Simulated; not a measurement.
The gradient vanishes at this geometry of hydrogen isocyanide (point group Cs).

```xyz
3

C      1.0183    -0.0232    -0.0205
N     -0.1593     0.3946     0.0117
H     -0.8591    -0.3713     0.0088
```
Charge 0, spin multiplicity 3.

Is this stationary point a minimum or a saddle point for r2SCANh/def2-TZVP, unrestricted? Give the evidence from the Hessian.

Minimum. Modes (cm⁻¹): 1171, 1652, 3112. At this level the state lies 98.0 kcal/mol above the end found at multiplicity 1. At this point <S²> = 2.03.
